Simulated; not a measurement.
Input file:

```yaml
crystal:
  periodic: [false, false, false]
  atoms:
    - {symbol: B, position_ang: [0.000000, 0.000000, 0.095674]}
    - {symbol: C, position_ang: [0.000000, 0.000000, -1.368483]}
    - {symbol: H, position_ang: [0.000000, 0.000000, 1.272810]}
basis:
  gaussian: {orbitals: 6-31G}
magnetization: {spin_polarized: true, initial_magnetization: 0}
hamiltonian: {pseudopotentials: {relativity: none}}
correlation: {method: bccd_t, electrons: outside_noble_gas}
scf: {lower_state_search: full}
```

```sh
$ dft run in.yaml --threads 1 --pin off --events-out ev --progress --plain --max-ram 2393MiB
```

Task: Roughly how long does this take on 1 thread of Arm Neoverse V1, shared host, and how much host memory?

Result: 2.1 s wall and 0.08 GiB.

```
285 factors; integrals over basis functions are off by at most 2.2e-4 eV
mean field evaluation 1: about -1709.8773 eV, gradient 9.1e0 eV
mean field evaluation 2: about -1709.8794 eV, gradient 9.1e0 eV
mean field evaluation 4: about -1710.6733 eV, gradient 1.3e0 eV
mean field evaluation 8: about -1710.7061 eV, gradient 3.6e-4 eV
mean field evaluation 16: about -1710.7144 eV, gradient 4.6e-1 eV
mean field evaluation 32: about -1711.6238 eV, gradient 2.9e-1 eV
mean field evaluation 64: about -1710.7187 eV, gradient 5.9e-6 eV
mean field evaluation 96: about -1710.7061 eV, gradient 2.4e-6 eV
mean field evaluation 128: about -1710.5161 eV, gradient 4.4e0 eV
mean field evaluation 160: about -1711.6316 eV, gradient 1.7e-6 eV
...
cycle   2  -3.40018437 eV  change    1.2e-3 eV  update   1.4e-3
cycle   3  -3.39971301 eV  change    4.7e-4 eV  update   4.2e-4
cycle   4  -3.39951891 eV  change    1.9e-4 eV  update   1.2e-4
cycle   5  -3.39947822 eV  change    4.1e-5 eV  update   5.1e-5
cycle   6  -3.39945205 eV  change    2.6e-5 eV  update   3.2e-5
cycle   7  -3.39943038 eV  change    2.2e-5 eV  update   2.5e-5
cycle   8  -3.39939623 eV  change    3.4e-5 eV  update   2.0e-5
cycle   9  -3.39934102 eV  change    5.5e-5 eV  update   1.4e-5
cycle  10  -3.39932257 eV  change    1.8e-5 eV  update   5.5e-6
cycle  11  -3.39931953 eV  change    3.0e-6 eV  update   1.8e-6
perturbative correction -0.18180095 eV, -0.0066810615 hartree
WARN: the results are in doubt because among natural orbitals full CI differs from the method by +0.582 eV
Total energy: -1715.21272396 eV, -63.0329049925 hartree
In doubt: among natural orbitals full CI differs from the method by +0.582 eV
```
